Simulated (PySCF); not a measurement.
1-Fluoropropane, C3H7F, SMILES CCCF, point group Cs.

Force field and properties: B3LYP/pcSseg-1 (PySCF, grid level 2). Vibrational terms come from second-order perturbation theory with semi-diagonal cubic constants, by steps of ±0.6 along the normal coordinates of each isotopologue. The parent has the commonest isotopes.

Equilibrium geometry (Å):

```
atom        x        y        z
  C1  -1.2445  -0.3777   0.1956
  C2   0.0080   0.4908   0.3315
  C3   1.1741  -0.0401  -0.4792
  F4   2.2846   0.7953  -0.3244
  H5  -1.5878  -0.4316  -0.8450
  H6  -1.0644  -1.4037   0.5397
  H7  -2.0681   0.0282   0.7918
  H8  -0.2023   1.5168   0.0045
  H9   0.3161   0.5542   1.3826
 H10   0.9365  -0.0764  -1.5504
 H11   1.4696  -1.0451  -0.1506
```

Question: Give the equilibrium and ground-state rotational constants (MHz) of parent; ¹³C at 2.

Answer: 
| species | Ae | Be | Ce | A0 | B0 | C0 | Δ0 (u Å²) | harmonic ZPE (cm⁻¹) |
| --- | --- | --- | --- | --- | --- | --- | --- | --- |
| parent | 27274 | 3708.2 | 3477.5 | 26894 | 3678.7 | 3449.1 | -9.646 | 21084 |
| ¹³C at 2 | 26899 | 3697.7 | 3462.1 | 26529 | 3668.6 | 3434.1 | -9.645 | 21039 |

Δ0 = Ic − Ia − Ib from the ground-state constants.

Question: How is the parent's vibrational correction B0 − Be made up?

Answer: 
| axis | harmonic | Coriolis | cubic | total (MHz) |
| --- | --- | --- | --- | --- |
| a | 63.7 | -173 | -270 | -380 |
| b | 3.69 | -3.38 | -29.8 | -29.5 |
| c | 2.52 | -1.68 | -29.2 | -28.4 |

Question: And its quartic centrifugal distortion constants from the harmonic force field?

Answer: Asymmetric top, A reduction, Ir representation: ΔJ = 0.843 kHz, ΔJK = -2.69 kHz, ΔK = 66.3 kHz, δJ = 0.0716 kHz, δK = 0.555 kHz.

A mode lies under 250 cm⁻¹, where this perturbation treatment is rough. Internal rotors are held in one well.

Timing: the PySCF run behind this (11 atoms in its input) took 32 min on one thread of Arm Neoverse N1, with a peak memory of 0.6 GiB. The host was shared with other jobs, which can slow a run.
